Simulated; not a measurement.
**Si–CH₃, doublet along the distance Si1-C2**

Starting geometry (PBE0/def2-TZVP stationary point for this spin, not checked as a minimum):

```yaml
atoms:
  - { symbol: Si, position_ang: [-0.0013, 0.0000, 0.6860] }
  - { symbol: C, position_ang: [-0.0117, 0.0000, -1.2027] }
  - { symbol: H, position_ang: [-0.4426, -0.8944, -1.6611] }
  - { symbol: H, position_ang: [-0.4426, 0.8944, -1.6611] }
  - { symbol: H, position_ang: [1.0615, 0.0000, -1.4617] }
```

From there C2, H3, H4, H5 move together along the line of the two atoms named below, all else staying in place; atoms are numbered as listed. Energies are in eV, counted from the starting geometry at the same level.

Basis cc-pVTZ. Correlated methods freeze the noble-gas cores. R marks a restricted (for open shells ROHF) determinant, U an unrestricted one.

Unrestricted rows (U) aren't spin-pure: their determinants' ⟨S²⟩ exceeds S(S+1) by up to 1.02, so they mix in states of higher spin. Coupled cluster chose its determinant by a search with trial CCSD, here up to 0.07 eV above the lowest Hartree–Fock solution of its kind, and MP2 stands on that determinant too. A value is left out where its run failed or describes another state than the reference as far as symmetry and spin tell, or, spin-broken singlets apart, can't be checked. So is a cluster or MP2 value whose T1 reaches 0.2, or 0.1 on a determinant over 1 eV above the lowest, or whose CCSD ends far below full CI on such a determinant.

Full CI isn't at hand for all of this; UCCSDT(Q) serves as the reference, and is uncertain by the last step of the cluster series or more. The frozen core follows each run's orbitals, which can shift R against U totals by a few meV.

```tsv
distance Si1-C2 (Å)	UCCSDT(Q)	error UMP2	error RCCSD	error UCCSD	error RCCSDT	error UCCSDT	error RCCSDT(Q)
1.671	0.636	-0.011	-0.004	-0.004	-0.001	-0.001	0.000
1.889	0.000	0.000	0.000	0.000	0.000	0.000	0.000
2.042	0.113	0.012	0.008	0.008	0.001	0.001	0.000
2.575	1.424	0.361	0.070	0.092	0.009	0.011	0.000
3.534	–	–	–	–	–	–	–
4.996	3.283	0.057	–	-0.104	–	-0.008	–
```

Errors are those of relative energies. In total energy the starting point itself misses UCCSDT(Q) by: UMP2 1.233, RCCSD 0.348, UCCSD 0.343, RCCSDT 0.014, UCCSDT 0.013, RCCSDT(Q) 0.001 eV.

Spread of the error over the points with a reference, to 4.996 Å (largest less smallest): RCCSDT(Q) 0.000 (4 of 5 points), RCCSDT 0.009 (4 of 5 points), UCCSDT 0.020, RCCSD 0.075 (4 of 5 points), UCCSD 0.196, UMP2 0.372 eV.

Going outwards, the relative energy of UMP2 first misses by more than 0.043 eV (1 kcal/mol) at 2.575 Å.

Going outwards, the relative energy of UCCSD first misses by more than 0.043 eV (1 kcal/mol) at 2.575 Å.

Timing: 90 timed runs behind this (inputs of 5 atoms) needed 3.1 s to 1.8 min of wall time each (median 11 s), on 1 to 2 threads of AMD EPYC 7R13, plus one NVIDIA H100 GPU for 84 of the runs. Of these: PBE0/cc-pVTZ (6 runs), 3.1 to 13 s each on one NVIDIA H100 GPU, with 2 threads; PBE/cc-pVTZ (6 runs), 4.1 to 19 s each on one NVIDIA H100 GPU, with 2 threads; CCSD(T)/cc-pVTZ (12 runs), 12 to 44 s each on one NVIDIA H100 GPU, with 2 threads; CCSDT(Q)/cc-pVTZ (12 runs), 24 s to 1.8 min each on one NVIDIA H100 GPU, with 2 threads. Launch command of the longest: `dft run in.yaml --threads 2 --pin off --events-out ev --progress --plain --max-ram 24576MiB --backend cuda --devices 0, --max-vram 18GiB`. Each time covers all that its run computed. The hosts and some GPUs were shared with other jobs. The program was a development build.
